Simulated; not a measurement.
**Molecular dynamics of BH₃O**

input.yaml

```yaml
crystal:
  periodic: [false, false, false]
  atoms:
    - { symbol: B, position_ang: [-0.044585, -0.06519, -0.072061] }
    - { symbol: H, position_ang: [0.137016, -0.138471, 1.108844] }
    - { symbol: O, position_ang: [0.940291, -0.377462, -0.942649] }
    - { symbol: H, position_ang: [1.762926, -0.651585, -0.523654] }
    - { symbol: H, position_ang: [-1.084147, 0.280809, -0.54038] }
basis:
  gaussian: { orbitals: def2-TZVP }
hamiltonian:
  xc: b3lyp
md:
  timestep: 0.5
  n_steps: 150
  ensemble: nvt_langevin
  temperature: 2000.0
  initial_velocities: maxwell_boltzmann
  seed: 406852
  friction: 0.02
```

Command:

```bash
$ dft run input.yaml --threads 1 --pin off --max-ram 2048MiB --backend cpu --events-out ev --progress --plain --runs-dir out
```

It starts from a relaxed structure.

Output, in part (one step line in 6, the closing report, with atoms numbered from 0):

```
md step     0: t =     0.00 fs  T =  1600.0 K  F+E_penalty+E_count = -2774.45530270 eV  E_kin = 1.034080 eV  (24 SCF iters)
md step     6: t =     3.00 fs  T =  1048.8 K  F+E_penalty+E_count = -2773.87674678 eV  E_kin = 0.677833 eV  (28 SCF iters)
md step    12: t =     6.00 fs  T =   915.6 K  F+E_penalty+E_count = -2773.74195373 eV  E_kin = 0.591723 eV  (28 SCF iters)
md step    18: t =     9.00 fs  T =   789.5 K  F+E_penalty+E_count = -2773.48538879 eV  E_kin = 0.510240 eV  (28 SCF iters)
md step    24: t =    12.00 fs  T =  1564.3 K  F+E_penalty+E_count = -2773.76880914 eV  E_kin = 1.011026 eV  (29 SCF iters)
md step    30: t =    15.00 fs  T =  1651.2 K  F+E_penalty+E_count = -2774.01105955 eV  E_kin = 1.067165 eV  (28 SCF iters)
md step    36: t =    18.00 fs  T =  1820.9 K  F+E_penalty+E_count = -2774.18484703 eV  E_kin = 1.176864 eV  (29 SCF iters)
md step    42: t =    21.00 fs  T =  1104.1 K  F+E_penalty+E_count = -2773.66932120 eV  E_kin = 0.713566 eV  (28 SCF iters)
md step    48: t =    24.00 fs  T =  1089.4 K  F+E_penalty+E_count = -2773.81802383 eV  E_kin = 0.704075 eV  (28 SCF iters)
md step    54: t =    27.00 fs  T =  1388.5 K  F+E_penalty+E_count = -2773.92733711 eV  E_kin = 0.897372 eV  (28 SCF iters)
md step    60: t =    30.00 fs  T =  1152.7 K  F+E_penalty+E_count = -2773.79881358 eV  E_kin = 0.745020 eV  (28 SCF iters)
md step    66: t =    33.00 fs  T =  1618.5 K  F+E_penalty+E_count = -2773.62251983 eV  E_kin = 1.046033 eV  (29 SCF iters)
md step    72: t =    36.00 fs  T =  1059.1 K  F+E_penalty+E_count = -2773.22748724 eV  E_kin = 0.684467 eV  (29 SCF iters)
md step    78: t =    39.00 fs  T =  2135.7 K  F+E_penalty+E_count = -2773.66608115 eV  E_kin = 1.380298 eV  (29 SCF iters)
md step    84: t =    42.00 fs  T =  2012.1 K  F+E_penalty+E_count = -2773.44380736 eV  E_kin = 1.300435 eV  (24 SCF iters)
md step    90: t =    45.00 fs  T =  2256.3 K  F+E_penalty+E_count = -2773.49963814 eV  E_kin = 1.458261 eV  (30 SCF iters)
md step    96: t =    48.00 fs  T =  1990.7 K  F+E_penalty+E_count = -2773.09523059 eV  E_kin = 1.286618 eV  (28 SCF iters)
md step   102: t =    51.00 fs  T =  2195.2 K  F+E_penalty+E_count = -2773.08800495 eV  E_kin = 1.418749 eV  (29 SCF iters)
md step   108: t =    54.00 fs  T =  3858.5 K  F+E_penalty+E_count = -2773.80727014 eV  E_kin = 2.493740 eV  (28 SCF iters)
md step   114: t =    57.00 fs  T =  2318.5 K  F+E_penalty+E_count = -2772.67287883 eV  E_kin = 1.498467 eV  (28 SCF iters)
md step   120: t =    60.00 fs  T =  3083.5 K  F+E_penalty+E_count = -2773.31915314 eV  E_kin = 1.992854 eV  (28 SCF iters)
md step   126: t =    63.00 fs  T =  1523.3 K  F+E_penalty+E_count = -2772.67040259 eV  E_kin = 0.984505 eV  (29 SCF iters)
md step   132: t =    66.00 fs  T =  2211.1 K  F+E_penalty+E_count = -2772.83843675 eV  E_kin = 1.429003 eV  (26 SCF iters)
md step   138: t =    69.00 fs  T =  2765.1 K  F+E_penalty+E_count = -2773.09525568 eV  E_kin = 1.787087 eV  (29 SCF iters)
md step   144: t =    72.00 fs  T =  2647.4 K  F+E_penalty+E_count = -2772.55770240 eV  E_kin = 1.711034 eV  (29 SCF iters)
md step   150: t =    75.00 fs  T =  3075.2 K  F+E_penalty+E_count = -2773.06776956 eV  E_kin = 1.987486 eV  (24 SCF iters)
Total energy: -2773.06796561 eV, -101.9083680832 hartree
Atom 0 at     0.310499     0.022219    -0.108884 Å, force     3.376252     1.542343     3.259473 eV/Å
Atom 1 at    -0.638568    -0.141982     0.478005 Å, force    -2.403509    -0.247571    -0.070615 eV/Å
Atom 2 at     0.891621    -0.875552    -0.842843 Å, force     1.236403    -2.775724    -2.343752 eV/Å
Atom 3 at     1.485657    -1.610056    -1.158257 Å, force    -1.289585     2.050749     0.818926 eV/Å
Atom 4 at     1.067369     0.880225     0.573259 Å, force    -0.919561    -0.569797    -1.664032 eV/Å
Dipole moment:     0.176110    -0.355715    -0.262483 e Å
```

The run went to its last step. The mean temperature of the second half is 22 % above the set value. A run of 0.075 ps of so small a system gives no equilibrium averages.

The same pairs are bonded in the first frame and the last. Pairs count as bonded within 1.25 times the sum of covalent radii (0.12 Å more for H–H).

Last frame:

```xyz
5
Properties=species:S:1:pos:R:3
B 0.310 0.022 -0.109
H -0.639 -0.142 0.478
O 0.892 -0.876 -0.843
H 1.486 -1.610 -1.158
H 1.067 0.880 0.573
```

Run time: 3.2 min on 1 thread of Intel(R) Xeon(R) Platinum 8175M CPU @ 2.50GHz (Skylake/Cascade Lake) (shared host), peak memory 0.12 GiB.
